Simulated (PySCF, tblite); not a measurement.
# CH3P: diradical character, part 3 of 4

tblite 0.8.0 and PySCF 2.14.0. Atoms count from 0.

### Step 11. Diradical character: CASSCF and SC-NEVPT2/def2-TZVP, X2C (2,2), geometry of multiplicity 3

What the job is given:

```
{"job": {"kind": "cas", "basis": "def2-TZVP", "active": "natural", "max": 8, "xc": "BHandHLYP", "x2c": true, "conv": 0.001}, "charge": 0, "high_spin_multiplicity": 3}
C      0.990316    -0.135052    -0.264741
P     -0.562796     0.106471     0.523916
H      2.013872    -0.230358     0.108497
H     -1.087902     1.172860    -0.275088
H     -1.336245    -0.908117    -0.126956
```

Level: CASSCF and SC-NEVPT2/def2-TZVP spin states, scalar X2C, gas phase.

Log:

```text
start orbitals: natural orbitals of the high-spin BHandHLYP determinant (converged)
active space: 2 electrons in 2 orbitals, 11 closed; orbitals optimised for multiplicities 3 1
macro   0  E = -380.9726434041  dE =  0.000e+00  |g| = 5.851e-01
macro   1  E = -380.9815761382  dE = -8.933e-03  |g| = 7.860e-02
macro   2  E = -380.9825651180  dE = -9.890e-04  |g| = 5.398e-02
macro   3  E = -380.9827929439  dE = -2.278e-04  |g| = 2.437e-02
macro   4  E = -380.9828630464  dE = -7.010e-05  |g| = 7.099e-03
macro   5  E = -380.9828736763  dE = -1.063e-05  |g| = 4.567e-03
macro   6  E = -380.9828761380  dE = -2.462e-06  |g| = 1.295e-03
macro   7  E = -380.9828763969  dE = -2.590e-07  |g| = 4.717e-04
CASSCF converged, mean energy = -380.9828763969
2S+1 = 3  root 0  E(CAS) = -381.00814325  E(NEVPT2) = -381.27549102  occupations 1.000 1.000
2S+1 = 1  root 0  E(CAS) = -380.95760954  E(NEVPT2) = -381.23061005  occupations 1.003 0.997
2S+1 = 1  root 1  E(CAS) = -380.94428305  E(NEVPT2) = -381.22698386  occupations 1.246 0.754
2S+1 = 1  root 2  E(CAS) = -380.89214183  E(NEVPT2) = -381.18290938  occupations 1.246 0.754
D(spin-spin) = 0.6371 cm-1, E/D = 0.022
D(spin-orbit) = 0.0240 cm-1, D(total) = 0.6609 cm-1, E/D = 0.021
```

Wall time 2.1 s (1 thread of Arm Neoverse V2, shared host); peak memory 0.35 GiB.

In short:

| quantity | value |
| --- | --- |
| J (CASSCF) | 5545 cm⁻¹ |
| J (NEVPT2) | 4925 cm⁻¹ |
| low less high spin (NEVPT2) | 28.2 kcal/mol |
| diradical index y0 | 1.00 |
| zero-field D | 0.661 cm⁻¹ |

### Step 12. Diradical character: CASSCF and SC-NEVPT2/def2-TZVP (4,4), other SCF options, geometry of multiplicity 3

What the job is given:

```
{"job": {"kind": "cas", "basis": "def2-TZVP", "active": "natural", "max": 8, "scf": {"max_cycle": 60}, "max_cycle": 30}, "charge": 0, "high_spin_multiplicity": 3}
C      0.990316    -0.135052    -0.264741
P      0.524382    -0.062595    -0.028144
H      2.013872    -0.230358     0.108497
H     -1.087902     1.172860    -0.275088
H     -1.336245    -0.908117    -0.126956
```

Method: CASSCF and SC-NEVPT2/def2-TZVP spin states, gas phase.

Log:

```text
start orbitals: natural orbitals of the high-spin HF determinant (converged)
active space: 4 electrons in 4 orbitals, 10 closed; orbitals optimised for multiplicities 3 1
macro   0  E = -371.2396758218  dE =  0.000e+00  |g| = 7.021e-02
macro   1  E = -371.2424913525  dE = -2.816e-03  |g| = 3.630e-02
macro   2  E = -371.2431708241  dE = -6.795e-04  |g| = 1.462e-02
macro   3  E = -371.2432777107  dE = -1.069e-04  |g| = 1.121e-02
macro   4  E = -371.2436146271  dE = -3.369e-04  |g| = 3.230e-02
macro   5  E = -371.2445792643  dE = -9.646e-04  |g| = 5.803e-02
macro   6  E = -371.2473108892  dE = -2.732e-03  |g| = 8.847e-02
macro   7  E = -371.2517469281  dE = -4.436e-03  |g| = 1.002e-01
macro   8  E = -371.2578449323  dE = -6.098e-03  |g| = 1.410e-01
macro   9  E = -371.2643252572  dE = -6.480e-03  |g| = 5.969e-02
macro  10  E = -371.2661929005  dE = -1.868e-03  |g| = 2.954e-02
macro  11  E = -371.2667079534  dE = -5.151e-04  |g| = 1.766e-02
macro  12  E = -371.2669549646  dE = -2.470e-04  |g| = 1.177e-02
macro  13  E = -371.2670363248  dE = -8.136e-05  |g| = 8.988e-03
macro  14  E = -371.2670799299  dE = -4.361e-05  |g| = 5.517e-03
macro  15  E = -371.2670933831  dE = -1.345e-05  |g| = 2.802e-03
macro  16  E = -371.2670978829  dE = -4.500e-06  |g| = 1.313e-03
macro  17  E = -371.2670990565  dE = -1.174e-06  |g| = 7.649e-04
macro  18  E = -371.2670993664  dE = -3.099e-07  |g| = 3.850e-04
macro  19  E = -371.2670994296  dE = -6.318e-08  |g| = 1.740e-04
CASSCF converged, mean energy = -371.2670994296
2S+1 = 3  root 0  E(CAS) = -371.24611638  E(NEVPT2) = -371.49165765  occupations 1.918 1.000 0.999 0.082
2S+1 = 3  root 1  E(CAS) = -371.13365609  E(NEVPT2) = -371.45953246  occupations 1.978 1.003 0.999 0.021
2S+1 = 1  root 0  E(CAS) = -371.28808248  E(NEVPT2) = -371.54097124  occupations 1.918 1.704 0.296 0.082
2S+1 = 1  root 1  E(CAS) = -371.13980136  E(NEVPT2) = -371.48093316  occupations 1.940 1.269 0.744 0.048
2S+1 = 1  root 2  E(CAS) = -371.04865701  E(NEVPT2) = -371.43832933  occupations 1.794 1.591 0.481 0.134
D(spin-spin) = -0.1219 cm-1, E/D = 0.049
D(spin-orbit) = 0.0065 cm-1, D(total) = -0.1231 cm-1, E/D = 0.072
```

Run time: 1.4 s. Hardware: 1 thread of Arm Neoverse V2, shared host; peak memory 0.35 GiB.

Diagnosis: the input is at fault (atoms too close), so its values are no properties of the molecule.

### Step 13. Diradical character: CASSCF and SC-NEVPT2/def2-TZVP (2,2), geometry of multiplicity 1

What the job is given:

```
{"job": {"kind": "cas", "basis": "def2-TZVP", "active": "magnetic"}, "charge": 0, "high_spin_multiplicity": 3}
C      1.067532    -0.097115    -0.009992
P     -0.476421     0.045450    -0.005668
H      2.139333    -0.196067    -0.013484
H     -1.253837     1.241214    -0.064351
H     -1.459362    -0.987679     0.059123
```

Level: CASSCF and SC-NEVPT2/def2-TZVP spin states, gas phase.

Log:

```text
start orbitals: natural orbitals of the high-spin HF determinant (converged)
active space: 2 electrons in 2 orbitals, 11 closed; orbitals optimised for multiplicities 3 1
macro   0  E = -380.1950312011  dE =  0.000e+00  |g| = 2.507e-01
macro   1  E = -380.2011293734  dE = -6.098e-03  |g| = 1.618e-01
macro   2  E = -380.2032227156  dE = -2.093e-03  |g| = 2.253e-02
macro   3  E = -380.2033306921  dE = -1.080e-04  |g| = 6.904e-03
macro   4  E = -380.2033414180  dE = -1.073e-05  |g| = 2.468e-03
macro   5  E = -380.2033429627  dE = -1.545e-06  |g| = 1.100e-03
macro   6  E = -380.2033435653  dE = -6.026e-07  |g| = 5.906e-04
macro   7  E = -380.2033436461  dE = -8.083e-08  |g| = 2.178e-04
CASSCF converged, mean energy = -380.2033436461
2S+1 = 3  root 0  E(CAS) = -380.17796101  E(NEVPT2) = -380.47016621  occupations 1.000 1.000
2S+1 = 1  root 0  E(CAS) = -380.22872628  E(NEVPT2) = -380.54057969  occupations 1.992 0.008
2S+1 = 1  root 1  E(CAS) = -380.14919020  E(NEVPT2) = -380.44601940  occupations 1.000 1.000
2S+1 = 1  root 2  E(CAS) = -380.00007617  E(NEVPT2) = -380.29796171  occupations 1.992 0.008
D(spin-spin) = 0.3747 cm-1, E/D = 0.041
D(spin-orbit) = -0.0000 cm-1, D(total) = 0.3747 cm-1, E/D = 0.041
```

Wall time 1.1 s (1 thread of Arm Neoverse V2, shared host); peak memory 0.35 GiB.

From this job:

| quantity | value |
| --- | --- |
| low less high spin (NEVPT2) | -44.2 kcal/mol |
| diradical index y0 | 0.01 |
| zero-field D | 0.375 cm⁻¹ |

### Step 14. Diradical character: CASSCF and SC-NEVPT2/def2-TZVP (6,6), geometry of multiplicity 1

What the job is given:

```
{"job": {"kind": "cas", "basis": "def2-TZVP", "active": "natural", "max": 6, "thr": 0.006, "orbitals": "low"}, "charge": 0, "high_spin_multiplicity": 3}
C      1.067532    -0.097115    -0.009992
P     -0.476421     0.045450    -0.005668
H      2.139333    -0.196067    -0.013484
H     -1.253837     1.241214    -0.064351
H     -1.459362    -0.987679     0.059123
```

Level: CASSCF and SC-NEVPT2/def2-TZVP spin states, gas phase.

Log:

```text
start orbitals: natural orbitals of the high-spin HF determinant (converged)
active space: 6 electrons in 6 orbitals, 9 closed; orbitals optimised for multiplicities 1
macro   0  E = -380.2443532324  dE =  0.000e+00  |g| = 3.444e-01
macro   1  E = -380.2623748300  dE = -1.802e-02  |g| = 1.018e-01
macro   2  E = -380.2653033942  dE = -2.929e-03  |g| = 4.866e-02
macro   3  E = -380.2664219561  dE = -1.119e-03  |g| = 2.731e-02
macro   4  E = -380.2683454585  dE = -1.924e-03  |g| = 6.245e-02
macro   5  E = -380.2697031821  dE = -1.358e-03  |g| = 9.739e-02
macro   6  E = -380.2727783307  dE = -3.075e-03  |g| = 8.350e-02
macro   7  E = -380.2758447826  dE = -3.066e-03  |g| = 2.808e-02
macro   8  E = -380.2769207846  dE = -1.076e-03  |g| = 1.853e-02
macro   9  E = -380.2771142369  dE = -1.935e-04  |g| = 9.347e-03
macro  10  E = -380.2773827676  dE = -2.685e-04  |g| = 1.042e-02
macro  11  E = -380.2775193169  dE = -1.365e-04  |g| = 1.232e-02
...
macro  30  E = -380.2916673122  dE = -3.105e-03  |g| = 1.381e-01
macro  31  E = -380.3042731709  dE = -1.261e-02  |g| = 5.484e-02
macro  32  E = -380.3061810640  dE = -1.908e-03  |g| = 3.314e-02
macro  33  E = -380.3069187885  dE = -7.377e-04  |g| = 1.730e-02
macro  34  E = -380.3071444960  dE = -2.257e-04  |g| = 8.256e-03
macro  35  E = -380.3071721746  dE = -2.768e-05  |g| = 3.852e-03
macro  36  E = -380.3071783024  dE = -6.128e-06  |g| = 1.538e-03
macro  37  E = -380.3071792474  dE = -9.450e-07  |g| = 8.343e-04
macro  38  E = -380.3071795036  dE = -2.562e-07  |g| = 4.255e-04
macro  39  E = -380.3071795462  dE = -4.253e-08  |g| = 2.043e-04
CASSCF converged, mean energy = -380.3071795462
2S+1 = 3  root 0  E(CAS) = -380.15242142  E(NEVPT2) = -380.43750004  occupations 1.985 1.979 1.011 0.991 0.022 0.012
2S+1 = 3  root 1  E(CAS) = -380.10636416  E(NEVPT2) = -380.37494205  occupations 1.972 1.962 1.014 0.986 0.037 0.030
2S+1 = 1  root 0  E(CAS) = -380.30717955  E(NEVPT2) = -380.52916134  occupations 1.976 1.963 1.936 0.065 0.035 0.027
2S+1 = 1  root 1  E(CAS) = -380.11737167  E(NEVPT2) = -380.41563230  occupations 1.987 1.982 1.010 0.992 0.020 0.009
2S+1 = 1  root 2  E(CAS) = -379.98045888  E(NEVPT2) = -380.28327718  occupations 1.966 1.803 1.387 0.686 0.124 0.034
D(spin-spin) = 0.6472 cm-1, E/D = 0.096
D(spin-orbit) = -0.0594 cm-1, D(total) = 0.5878 cm-1, E/D = 0.106
```

Run time: 2.2 s. Hardware: 1 thread of Arm Neoverse V2, shared host; peak memory 0.35 GiB.

J and the spin gap of this run are not to be taken as properties: the orbitals were optimised for multiplicity 1 alone, so the other state lies too high.

### Step 15. Diradical character: HF/def2-TZVP, geometry of multiplicity 1

What the job is given:

```
{"job": {"kind": "bs", "xc": "HF", "basis": "def2-TZVP", "rks": true, "grid": 1}, "charge": 0, "high_spin_multiplicity": 3}
C      1.067532    -0.097115    -0.009992
P     -0.476421     0.045450    -0.005668
H      2.139333    -0.196067    -0.013484
H     -1.253837     1.241214    -0.064351
H     -1.459362    -0.987679     0.059123
```

Level: HF/def2-TZVP high-spin, broken-symmetry and restricted single points, gas phase.

Log:

```text
high-spin state, multiplicity 3
final grid: 39256 points
cycle   1  E = -380.1428106693  dE =  2.542e-01  |g| = 1.961e-01  |ddm| = 1.405e+00
cycle   2  E = -380.1848885407  dE = -4.208e-02  |g| = 7.382e-02  |ddm| = 2.634e-01
cycle   3  E = -380.1926562252  dE = -7.768e-03  |g| = 3.281e-02  |ddm| = 1.142e-01
cycle   4  E = -380.1945150853  dE = -1.859e-03  |g| = 1.590e-02  |ddm| = 5.708e-02
cycle   5  E = -380.1950581590  dE = -5.431e-04  |g| = 7.921e-03  |ddm| = 3.072e-02
cycle   6  E = -380.1952509203  dE = -1.928e-04  |g| = 2.886e-03  |ddm| = 2.344e-02
cycle   7  E = -380.1952784130  dE = -2.749e-05  |g| = 1.213e-03  |ddm| = 8.469e-03
cycle   8  E = -380.1952838197  dE = -5.407e-06  |g| = 7.445e-04  |ddm| = 3.110e-03
cycle   9  E = -380.1952858104  dE = -1.991e-06  |g| = 3.734e-04  |ddm| = 2.165e-03
cycle  10  E = -380.1952864240  dE = -6.136e-07  |g| = 1.242e-04  |ddm| = 1.535e-03
cycle  11  E = -380.1952864812  dE = -5.715e-08  |g| = 3.947e-05  |ddm| = 4.944e-04
cycle  12  E = -380.1952864858  dE = -4.624e-09  |g| = 1.252e-05  |ddm| = 1.455e-04
converged SCF energy = -380.1952864858

broken-symmetry state, M_S = 0, start: spins of the second site flipped
final grid: 19008 points
cycle   1  E = -380.1781706453  dE = -1.099e-02  |g| = 3.953e-02  |ddm| = 1.068e-01
cycle   2  E = -380.1801180238  dE = -1.947e-03  |g| = 1.945e-02  |ddm| = 4.560e-02
cycle   3  E = -380.1809865815  dE = -8.686e-04  |g| = 9.195e-03  |ddm| = 4.308e-02
cycle   4  E = -380.1812697665  dE = -2.832e-04  |g| = 5.156e-03  |ddm| = 2.762e-02
cycle   5  E = -380.1813614593  dE = -9.169e-05  |g| = 2.137e-03  |ddm| = 1.754e-02
cycle   6  E = -380.1813835002  dE = -2.204e-05  |g| = 1.221e-03  |ddm| = 7.826e-03
cycle   7  E = -380.1813902078  dE = -6.708e-06  |g| = 9.358e-04  |ddm| = 3.729e-03
cycle   8  E = -380.1813957343  dE = -5.526e-06  |g| = 9.800e-04  |ddm| = 2.868e-03
cycle   9  E = -380.1813908117  dE =  4.923e-06  |g| = 8.473e-04  |ddm| = 2.643e-03
cycle  10  E = -380.1813819921  dE =  8.820e-06  |g| = 3.384e-04  |ddm| = 8.877e-03
cycle  11  E = -380.1813816189  dE =  3.731e-07  |g| = 9.574e-05  |ddm| = 2.932e-03
cycle  12  E = -380.1813816386  dE = -1.965e-08  |g| = 3.339e-05  |ddm| = 4.010e-04
cycle  13  E = -380.1813816418  dE = -3.188e-09  |g| = 8.548e-06  |ddm| = 1.170e-04
converged SCF energy = -380.1813816418

<S^2> high spin = 2.0484, broken symmetry = 1.0360
E(HS) - E(BS) = -3051.76 cm-1
J_noodleman = 3051.76 cm-1
J_unprojected = 1525.88 cm-1
J_yamaguchi = 3014.45 cm-1

restricted closed-shell singlet
final grid: 19008 points
cycle   1  E = -380.2222530809  dE = -1.470e-02  |g| = 1.642e-01  |ddm| = 3.378e-01
cycle   2  E = -380.2265872641  dE = -4.334e-03  |g| = 1.144e-01  |ddm| = 1.835e-01
cycle   3  E = -380.2300963828  dE = -3.509e-03  |g| = 1.016e-02  |ddm| = 7.981e-02
cycle   4  E = -380.2302254200  dE = -1.290e-04  |g| = 3.997e-03  |ddm| = 2.594e-02
cycle   5  E = -380.2302475974  dE = -2.218e-05  |g| = 1.906e-03  |ddm| = 1.062e-02
cycle   6  E = -380.2302529075  dE = -5.310e-06  |g| = 5.159e-04  |ddm| = 6.375e-03
cycle   7  E = -380.2302532175  dE = -3.100e-07  |g| = 9.623e-05  |ddm| = 1.658e-03
cycle   8  E = -380.2302532258  dE = -8.266e-09  |g| = 1.891e-05  |ddm| = 2.120e-04
converged SCF energy = -380.2302532258
```

It took 0.6 s on 1 thread of Arm Neoverse V2, shared host; peak memory 0.35 GiB.

J and the spin gap of this run are not to be taken as properties: a closed-shell solution lies below the broken-symmetry one.

In short:

| quantity | value |
| --- | --- |
| closed shell less high spin | -21.9 kcal/mol |

### Step 16. Diradical character: r2SCAN/def2-TZVP, geometry of multiplicity 1

What the job is given:

```
{"job": {"kind": "bs", "xc": "r2SCAN", "basis": "def2-TZVP", "rks": true, "grid": 2}, "charge": 0, "high_spin_multiplicity": 3}
C      1.067532    -0.097115    -0.009992
P     -0.476421     0.045450    -0.005668
H      2.139333    -0.196067    -0.013484
H     -1.253837     1.241214    -0.064351
H     -1.459362    -0.987679     0.059123
```

With the program's defaults for keys left out, this is: r2SCAN/def2-TZVP high-spin, broken-symmetry and restricted single points, gas phase.

Log:

```text
high-spin state, multiplicity 3
final grid: 39256 points
cycle   1  E = -381.0351164112  dE = -1.262e-02  |g| = 3.824e-02  |ddm| = 1.893e-01
cycle   2  E = -381.0348564417  dE =  2.600e-04  |g| = 4.713e-02  |ddm| = 8.689e-02
cycle   3  E = -381.0362145962  dE = -1.358e-03  |g| = 1.042e-02  |ddm| = 4.555e-02
cycle   4  E = -381.0362763894  dE = -6.179e-05  |g| = 5.338e-03  |ddm| = 1.302e-02
cycle   5  E = -381.0363010509  dE = -2.466e-05  |g| = 9.176e-04  |ddm| = 6.996e-03
cycle   6  E = -381.0363019752  dE = -9.243e-07  |g| = 2.195e-04  |ddm| = 1.913e-03
cycle   7  E = -381.0363020158  dE = -4.058e-08  |g| = 7.056e-05  |ddm| = 3.520e-04
cycle   8  E = -381.0363020195  dE = -3.635e-09  |g| = 1.715e-05  |ddm| = 8.525e-05
converged SCF energy = -381.0363020195

broken-symmetry state, M_S = 0, start: spins of the second site flipped
final grid: 39256 points
cycle   1  E = -381.0725632480  dE = -4.898e-02  |g| = 1.566e-01  |ddm| = 9.060e-01
cycle   2  E = -381.0119075458  dE =  6.066e-02  |g| = 3.449e-01  |ddm| = 4.110e-01
cycle   3  E = -381.0893294801  dE = -7.742e-02  |g| = 4.794e-02  |ddm| = 3.262e-01
cycle   4  E = -381.0907742408  dE = -1.445e-03  |g| = 1.231e-02  |ddm| = 4.797e-02
cycle   5  E = -381.0908784778  dE = -1.042e-04  |g| = 3.534e-03  |ddm| = 1.596e-02
cycle   6  E = -381.0908889798  dE = -1.050e-05  |g| = 1.965e-03  |ddm| = 5.871e-03
cycle   7  E = -381.0908922090  dE = -3.229e-06  |g| = 5.316e-04  |ddm| = 2.720e-03
cycle   8  E = -381.0908928551  dE = -6.461e-07  |g| = 2.288e-04  |ddm| = 1.449e-03
cycle   9  E = -381.0908931052  dE = -2.500e-07  |g| = 1.414e-04  |ddm| = 9.375e-04
cycle  10  E = -381.0908932211  dE = -1.159e-07  |g| = 8.115e-05  |ddm| = 7.601e-04
cycle  11  E = -381.0908932520  dE = -3.097e-08  |g| = 4.159e-05  |ddm| = 4.556e-04
cycle  12  E = -381.0908932567  dE = -4.671e-09  |g| = 5.990e-06  |ddm| = 2.021e-04
converged SCF energy = -381.0908932567

<S^2> high spin = 2.0177, broken symmetry = 0.0000
E(HS) - E(BS) = 11981.39 cm-1
J_noodleman = -11981.39 cm-1
J_unprojected = -5990.70 cm-1
J_yamaguchi = -5938.22 cm-1

restricted closed-shell singlet
final grid: 39256 points
cycle   1  E = -380.9788826082  dE =  9.240e-02  |g| = 5.792e-01  |ddm| = 7.654e-01
cycle   2  E = -380.3856812407  dE =  5.932e-01  |g| = 1.522e+00  |ddm| = 1.459e+00
cycle   3  E = -381.0860175336  dE = -7.003e-01  |g| = 1.166e-01  |ddm| = 9.367e-01
cycle   4  E = -381.0907650936  dE = -4.748e-03  |g| = 2.057e-02  |ddm| = 1.180e-01
cycle   5  E = -381.0908853459  dE = -1.203e-04  |g| = 5.171e-03  |ddm| = 1.994e-02
cycle   6  E = -381.0908928795  dE = -7.534e-06  |g| = 1.143e-03  |ddm| = 5.702e-03
cycle   7  E = -381.0908932502  dE = -3.707e-07  |g| = 1.428e-04  |ddm| = 1.026e-03
cycle   8  E = -381.0908932568  dE = -6.611e-09  |g| = 7.804e-06  |ddm| = 1.240e-04
converged SCF energy = -381.0908932568
```

Run time: 8.6 s. Hardware: 1 thread of Arm Neoverse V2, shared host; peak memory 0.35 GiB.

The broken-symmetry state collapsed to a closed shell, so its J has no meaning.

Key values:

| quantity | value |
| --- | --- |
| closed shell less high spin | -34.3 kcal/mol |

### Step 17. Diradical character: M06-2X/def2-TZVP, geometry of multiplicity 1

What the job is given:

```
{"job": {"kind": "bs", "xc": "M06-2X", "basis": "def2-TZVP", "rks": true, "grid": 2}, "charge": 0, "high_spin_multiplicity": 3}
C      1.067532    -0.097115    -0.009992
P     -0.476421     0.045450    -0.005668
H      2.139333    -0.196067    -0.013484
H     -1.253837     1.241214    -0.064351
H     -1.459362    -0.987679     0.059123
```

Method: M06-2X/def2-TZVP high-spin, broken-symmetry and restricted single points, gas phase.

Log:

```text
high-spin state, multiplicity 3
final grid: 39256 points
cycle   1  E = -381.0321633523  dE = -1.383e-02  |g| = 3.483e-02  |ddm| = 2.100e-01
cycle   2  E = -381.0331805473  dE = -1.017e-03  |g| = 1.900e-02  |ddm| = 5.659e-02
cycle   3  E = -381.0334447712  dE = -2.642e-04  |g| = 8.174e-03  |ddm| = 2.192e-02
cycle   4  E = -381.0335329677  dE = -8.820e-05  |g| = 3.077e-03  |ddm| = 1.505e-02
cycle   5  E = -381.0335451112  dE = -1.214e-05  |g| = 1.739e-03  |ddm| = 4.555e-03
cycle   6  E = -381.0335484718  dE = -3.361e-06  |g| = 3.568e-04  |ddm| = 2.826e-03
cycle   7  E = -381.0335487912  dE = -3.194e-07  |g| = 1.155e-04  |ddm| = 9.818e-04
cycle   8  E = -381.0335488320  dE = -4.085e-08  |g| = 3.512e-05  |ddm| = 3.666e-04
cycle   9  E = -381.0335488352  dE = -3.202e-09  |g| = 1.126e-05  |ddm| = 1.061e-04
converged SCF energy = -381.0335488352

broken-symmetry state, M_S = 0, start: spins of the second site flipped
final grid: 39256 points
cycle   1  E = -381.0206740526  dE = -3.189e-03  |g| = 1.667e-02  |ddm| = 1.036e-01
cycle   2  E = -381.0211441189  dE = -4.701e-04  |g| = 8.534e-03  |ddm| = 3.739e-02
cycle   3  E = -381.0212773282  dE = -1.332e-04  |g| = 7.874e-03  |ddm| = 1.706e-02
cycle   4  E = -381.0214162934  dE = -1.390e-04  |g| = 3.598e-03  |ddm| = 2.068e-02
cycle   5  E = -381.0215379550  dE = -1.217e-04  |g| = 4.733e-03  |ddm| = 1.576e-02
cycle   6  E = -381.0213554165  dE =  1.825e-04  |g| = 2.475e-03  |ddm| = 2.846e-02
cycle   7  E = -381.0213177717  dE =  3.764e-05  |g| = 3.195e-04  |ddm| = 2.102e-02
cycle   8  E = -381.0213178515  dE = -7.986e-08  |g| = 7.540e-05  |ddm| = 7.990e-04
cycle   9  E = -381.0213178642  dE = -1.265e-08  |g| = 2.256e-05  |ddm| = 2.563e-04
cycle  10  E = -381.0213178651  dE = -8.896e-10  |g| = 8.517e-06  |ddm| = 5.613e-05
converged SCF energy = -381.0213178651

<S^2> high spin = 2.0111, broken symmetry = 1.0064
E(HS) - E(BS) = -2684.39 cm-1
J_noodleman = 2684.39 cm-1
J_unprojected = 1342.19 cm-1
J_yamaguchi = 2671.78 cm-1

restricted closed-shell singlet
final grid: 39256 points
cycle   1  E = -381.0702700437  dE =  1.100e-02  |g| = 3.066e-01  |ddm| = 4.427e-01
cycle   2  E = -381.0262806668  dE =  4.399e-02  |g| = 5.172e-01  |ddm| = 5.405e-01
cycle   3  E = -381.0979132771  dE = -7.163e-02  |g| = 1.564e-02  |ddm| = 3.209e-01
cycle   4  E = -381.0979816721  dE = -6.839e-05  |g| = 4.351e-03  |ddm| = 1.663e-02
cycle   5  E = -381.0979884300  dE = -6.758e-06  |g| = 1.269e-03  |ddm| = 5.223e-03
cycle   6  E = -381.0979895002  dE = -1.070e-06  |g| = 4.659e-04  |ddm| = 2.667e-03
cycle   7  E = -381.0979896403  dE = -1.401e-07  |g| = 1.173e-04  |ddm| = 1.125e-03
cycle   8  E = -381.0979896514  dE = -1.109e-08  |g| = 1.529e-05  |ddm| = 3.956e-04
cycle   9  E = -381.0979896515  dE = -1.229e-10  |g| = 5.904e-06  |ddm| = 3.324e-05
converged SCF energy = -381.0979896515
```

Run time: 7.7 s. Hardware: 1 thread of Arm Neoverse V2, shared host; peak memory 0.35 GiB.

J and the spin gap of this run are not to be taken as properties: a closed-shell solution lies below the broken-symmetry one.

Key values:

| quantity | value |
| --- | --- |
| closed shell less high spin | -40.4 kcal/mol |

[end of part 3 of 4]
